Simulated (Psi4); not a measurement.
# Two attempts at S2O (Disulfur monoxide)

Aim: the energy of S2O (Disulfur monoxide) at CCSD(T)/6-31+G* (density fitting, density fitting for correlation, Cartesian functions).

The results are computed with Psi4 1.11.

## 1. The system as given

The species is S2O (3 atoms), meant as a singlet with charge 0. SMILES: `O=S=S`. The coordinates come from a GFN2-xTB relaxation.

Bond lengths: O1–S2 1.448 Å, S2–S3 1.909 Å. Angles: O1–S2–S3 114.6°.

## 2. First attempt

The input, calc.inp:

```
memory 1600 MB

molecule {
  0 2
  O      0.431370     1.195520     0.483120
  S      0.559470    -0.210460     0.159300
  S     -0.990830    -0.985060    -0.642420
  units angstrom
  symmetry c1
}

set {
  basis 6-31+G*
  scf_type df
  freeze_core true
  cc_type df
}

e_tot = energy("ccsd(t)")
```

Started as:

```bash
psi4 calc.inp calc.out -n 1
```

calc.out:

```text
Psi4 1.11 release

qcelemental.exceptions.ValidationError: Inconsistent or unspecified chg/mult: sys chg: None, frag chg: [0.0], sys mult: None, frag mult: [2]

Printing out the relevant lines from the Psithon --> Python processed input file:
    from psi4.driver.wrapper_database import database, db, DB_RGT, DB_RXN
    from psi4.driver.wrapper_autofrag import auto_fragments
    psi4_io = core.IOManager.shared_object()
    core.set_memory_bytes(1600000000)

--> geometry("""
      0 2
      O      0.431370     1.195520     0.483120
      S      0.559470    -0.210460     0.159300
      S     -0.990830    -0.985060    -0.642420
      units angstrom

!----------------------------------------------------------------------------------!
!                                                                                  !
!  Inconsistent or unspecified chg/mult: sys chg: None, frag chg: [0.0], sys mult: !
!     None, frag mult: [2]                                                         !
!                                                                                  !
!----------------------------------------------------------------------------------!

    Psi4 run time: 0:00:00.00
```

Wall time 1.2 s (1 thread of Intel Xeon Platinum 8275CL at 3.00GHz (Skylake/Cascade Lake), shared host); peak memory 0.13 GiB.

## 3. Reading the log

The input was rejected.

The log says `qcelemental.exceptions.ValidationError: Inconsistent or unspecified chg/mult: sys chg: None, frag chg: [0.0], sys mult: None, frag mult: [2]`. Cause: the spin state typed doesn't suit the molecule. To mend it: multiplicity 1 in place of 2.

## 4. The mended input

The input, input.dat:

```
memory 1600 mb

molecule system {
  0 1
  O      0.431370     1.195520     0.483120
  S      0.559470    -0.210460     0.159300
  S     -0.990830    -0.985060    -0.642420
  symmetry c1
}

set {
  basis       6-31+G*
  scf_type    df
  freeze_core true
  cc_type     df
}

result, w = energy("ccsd(t)", return_wfn=True)
```

Started as:

```bash
psi4 input.dat output.dat -n 1
```

output.dat:

```text
[...]
  Running in c1 symmetry.
[...]
  Nuclear repulsion =  141.589658025273081
[...]
  Multiplicity = 1
[...]
  Nalpha       = 20
  Nbeta        = 20
[...]
    Number of basis functions: 65
[...]
   @DF-RHF iter   1:  -869.70242777310284   -1.00432e-01   7.42648e-03 ADIIS/DIIS
[...]
   @DF-RHF iter  14:  -869.81071333304237   -1.70530e-12   2.75444e-09 DIIS
[...]
    Orbital Energies [Eh]
    ---------------------
    Doubly Occupied:
       1A    -92.159206     2A    -91.986985     3A    -20.632716
       4A     -9.152664     5A     -8.998827     6A     -6.834661
       7A     -6.833790     8A     -6.831817     9A     -6.681276
      10A     -6.678811    11A     -6.676732    12A     -1.453816
      13A     -1.088585    14A     -0.826182    15A     -0.651426
      16A     -0.641907    17A     -0.621118    18A     -0.462685
      19A     -0.412203    20A     -0.406496
[...]
  @DF-RHF Final Energy:  -869.81071333304237
   => Energetics <=
    Nuclear Repulsion Energy =            141.5896580252730814
    One-Electron Energy =               -1482.7369374747424899
    Two-Electron Energy =                 471.3365661164269795
    Total Energy =                       -869.8107133330423721
[...]
 Multipole Moments:
 ------------------------------------------------------------------------------------
     Multipole            Electronic (a.u.)      Nuclear  (a.u.)        Total (a.u.)
 ------------------------------------------------------------------------------------
 L = 1.  Multiply by 2.5417464519 to convert [e a0] to [Debye]
 Dipole X            :          0.4204711           -0.0058035            0.4146676
 Dipole Y            :         -0.6947695           -0.0124088           -0.7071783
 Dipole Z            :         -0.0000000           -0.0000000           -0.0000000
 Magnitude           :                                                    0.8197868
[...]
      * MP2 total energy:                  -870.271803346387
[...]
      * CCSD total energy:                 -870.279990715214
[...]
      * CCSD(T) total energy                -870.303695240013
[...]
```

Run time: 5.7 s. Hardware: 1 thread of Intel Xeon Platinum 8275CL at 3.00GHz (Skylake/Cascade Lake), shared host; peak memory 0.22 GiB.

## 5. Outcome

At CCSD(T)/6-31+G* (density fitting, density fitting for correlation, Cartesian functions):

| quantity | value |
| --- | --- |
| total energy | -870.30370 Eh |
| HOMO energy (Hartree–Fock orbitals) | -11.06 eV |
| LUMO energy (Hartree–Fock orbitals) | -1.16 eV |
| HOMO–LUMO gap (Hartree–Fock orbitals) | 9.91 eV |
| correlation energy (11 core orbitals frozen) | -493.0 mEh |
| (T) correction | -23.70 mEh |
| T1 diagnostic | 0.024 |

What this shows: The T1 diagnostic of 0.024 is above the customary mark for such species, so a single reference may not serve. The triples make up 4.8 % of the correlation energy.
